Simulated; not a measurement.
Input:

Input:
```yaml
crystal:
  periodic: [false, false, false]
  atoms:
    - {symbol: C, position_ang: [0.00014390, 0.23292093, 0.95414752]}
    - {symbol: C, position_ang: [-0.00677631, 0.12813730, -0.56843158]}
    - {symbol: H, position_ang: [-0.88581386, -0.38453318, 1.31679559]}
    - {symbol: H, position_ang: [0.89203862, -0.38025316, 1.30849825]}
    - {symbol: H, position_ang: [-0.00444312, -0.90109188, -1.04388094]}
    - {symbol: H, position_ang: [-0.89440491, 0.63269467, -0.98413549]}
    - {symbol: H, position_ang: [0.87257584, 0.64051127, -0.99235903]}
basis:
  gaussian:
    orbitals: def2-TZVP
hamiltonian:
  xc: b3lyp
  dispersion: d3bj
total_charge: -1
relax: {f_tol: 0.002, max_steps: 150}
```

Predict the final energy.

-79.17722 Eh (B3LYP-D3(BJ)/def2-TZVP). The basis has 92 functions.
